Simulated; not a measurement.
**Nudged elastic band run: H2LiOSi, charge +1**

Input file:

```yaml
crystal:
  periodic: [false, false, false]
  atoms:
    - { symbol: Li, position_ang: [-1.98242, -0.286721, 1.691191] }
    - { symbol: O, position_ang: [-0.672221, -0.097047, 0.573418] }
    - { symbol: Si, position_ang: [0.502038, 0.072627, -0.428312] }
    - { symbol: H, position_ang: [0.824792, -0.988983, -1.406829] }
    - { symbol: H, position_ang: [1.327811, 1.300134, -0.429469] }
total_charge: 1
basis:
  gaussian: { orbitals: def2-SVP }
hamiltonian:
  xc: pbe0
  dispersion: d4
neb:
  order_check: false
  images: 5
  f_tol: 0.05
  max_iterations: 60
  final_atoms:
    - { symbol: Li, position_ang: [-1.21804094, -0.48320774, 0.84432722] }
    - { symbol: O, position_ang: [0.11924051, 0.63461427, 0.28998084] }
    - { symbol: Si, position_ang: [0.85055882, -0.28280775, -0.9832827] }
    - { symbol: H, position_ang: [-0.23349352, -1.37738777, -0.65335009] }
    - { symbol: H, position_ang: [0.48173514, 1.50879898, 0.50232372] }
  initial_path:
    images:
      - { positions_ang: [[-1.98242, -0.286721, 1.691191], [-0.672221, -0.097047, 0.573418], [0.502038, 0.072627, -0.428312], [0.824792, -0.988983, -1.406829], [1.327811, 1.300134, -0.429469]] }
      - { positions_ang: [[-1.87677395, -0.17432394, 1.6504169], [-0.57557623, -0.05260102, 0.52133234], [0.58795734, 0.05592926, -0.48819669], [0.83475574, -1.02121857, -1.45201329], [1.0296371, 1.19222427, -0.23154026]] }
      - { positions_ang: [[-1.7711279, -0.06192689, 1.60964281], [-0.47893147, -0.00815505, 0.46924667], [0.67387667, 0.03923152, -0.54808139], [0.84471948, -1.05345414, -1.49719757], [0.73146321, 1.08431455, -0.03361153]] }
      - { positions_ang: [[-1.66548185, 0.05047017, 1.56886871], [-0.3822867, 0.03629093, 0.41716101], [0.75979601, 0.02253378, -0.60796608], [0.85468322, -1.08568971, -1.54238186], [0.43328931, 0.97640482, 0.16431721]] }
      - { positions_ang: [[-1.51633488, -0.12742247, 1.32735488], [-0.21511096, 0.23573205, 0.37476762], [0.79005028, -0.07924673, -0.73307162], [0.49195764, -1.1829224, -1.24603793], [0.44943792, 1.15386954, 0.27698605]] }
      - { positions_ang: [[-1.36718791, -0.3053151, 1.08584105], [-0.04793522, 0.43517316, 0.33237423], [0.82030455, -0.18102724, -0.85817716], [0.12923206, -1.28015508, -0.94969401], [0.46558653, 1.33133426, 0.38965489]] }
      - { positions_ang: [[-1.21804094, -0.48320774, 0.84432722], [0.11924051, 0.63461427, 0.28998084], [0.85055882, -0.28280775, -0.9832827], [-0.23349352, -1.37738777, -0.65335009], [0.48173514, 1.50879898, 0.50232372]] }
```

Command:

```bash
$ dft run input.yaml --threads 1 --pin off --max-ram 2048MiB --backend cpu --events-out ev --progress --plain --runs-dir out
```

Output, in part (warnings, iteration lines, the closing report on the highest movable image, with atoms numbered from 0):

```
NEB end point (image 0): max|allowed force component| = 1.373e-4 eV/Å (the criterion of neb.relax_end_points is 1.000e-2)
NEB end point (image 6): max|allowed force component| = 4.427e-3 eV/Å (the criterion of neb.relax_end_points is 1.000e-2)
NEB iter   1: max|band force component| = 1.103e1 eV/Å  barrier→ = 4.0791 eV  barrier← = 3.5096 eV  Δτ_max = 0.1975 Å  (160 SCF iters)
NEB iter   2: max|band force component| = 4.333e0 eV/Å  barrier→ = 3.2268 eV  barrier← = 2.6574 eV  Δτ_max = 0.1984 Å  (128 SCF iters)
NEB iter   3: max|band force component| = 5.993e0 eV/Å  barrier→ = 2.7526 eV  barrier← = 2.1832 eV  Δτ_max = 0.0999 Å  (130 SCF iters)
NEB iter   4: max|band force component| = 8.600e-1 eV/Å  barrier→ = 2.2726 eV  barrier← = 1.7032 eV  Δτ_max = 0.0730 Å  (124 SCF iters)
NEB iter   5: max|band force component| = 1.787e0 eV/Å  barrier→ = 2.3828 eV  barrier← = 1.8133 eV  CI = image 2  Δτ_max = 0.1993 Å  (118 SCF iters)
NEB iter   6: max|band force component| = 4.913e0 eV/Å  barrier→ = 2.8415 eV  barrier← = 2.2720 eV  CI = image 2  Δτ_max = 0.1004 Å  (121 SCF iters)
NEB iter   7: max|band force component| = 6.703e-1 eV/Å  barrier→ = 2.8242 eV  barrier← = 2.2547 eV  CI = image 2  Δτ_max = 0.0467 Å  (115 SCF iters)
NEB iter   8: max|band force component| = 2.782e-1 eV/Å  barrier→ = 2.8176 eV  barrier← = 2.2482 eV  CI = image 2  Δτ_max = 0.0321 Å  (111 SCF iters)
NEB iter   9: max|band force component| = 1.000e-1 eV/Å  barrier→ = 2.8137 eV  barrier← = 2.2443 eV  CI = image 2  Δτ_max = 0.0412 Å  (106 SCF iters)
NEB iter  10: max|band force component| = 8.964e-2 eV/Å  barrier→ = 2.8117 eV  barrier← = 2.2423 eV  CI = image 2  Δτ_max = 0.0182 Å  (110 SCF iters)
NEB iter  11: max|band force component| = 4.322e-2 eV/Å  barrier→ = 2.8114 eV  barrier← = 2.2420 eV  CI = image 2  Δτ_max = 0.0000 Å  (224 SCF iters)
Total energy: -10143.94170832 eV, -372.7829819700 hartree
Atom 0 at    -1.711794    -0.050615     1.580770 Å, force     0.003920     0.000469    -0.001621 eV/Å
Atom 1 at    -0.377999     0.116486     0.433710 Å, force     0.005907     0.004119    -0.007661 eV/Å
Atom 2 at     0.785860     0.010084    -0.731983 Å, force    -0.008850     0.012671     0.012364 eV/Å
Atom 3 at     0.773610    -1.271066    -1.535059 Å, force     0.001380    -0.010742    -0.005055 eV/Å
Atom 4 at     0.530323     1.195121     0.252561 Å, force    -0.002356    -0.006517     0.001973 eV/Å
Dipole moment:    -0.989660    -0.117437     0.855034 e Å
```

The run converged. Neighbouring images differ by up to 2.1 eV, so the band resolves the path poorly. A vibrational analysis at the climbing image gives one clearly imaginary mode, 1614i cm⁻¹: a first-order saddle point. The orbitals stay closed-shell, which can raise the energy where a bond breaks towards radicals; this wasn't checked here. Limits of this set-up: the dipole of an ion depends on the origin.

Final band (atoms are numbered from 1 in the order of the input):

| image | path coordinate (Å) | energy (kJ/mol) | Si3–H5 (Å) | O2–H5 (Å) |
| --- | --- | --- | --- | --- |
| 0 | 0.00 | 0.0 | 1.48 | 2.64 |
| 1 | 0.70 | 72.3 | 1.47 | 2.17 |
| 2 | 1.40 | 271.3 | 1.56 | 1.42 |
| 3 | 1.94 | 113.1 | 1.94 | 0.99 |
| 4 | 2.48 | 71.3 | 2.23 | 0.97 |
| 5 | 3.02 | 60.8 | 2.31 | 0.97 |
| 6 | 3.56 | 54.9 | 2.36 | 0.97 |

The run took 92 s on 1 thread of AMD EPYC 7R43 64-Core Processor (Zen 3) (shared host), peak memory 0.13 GiB.
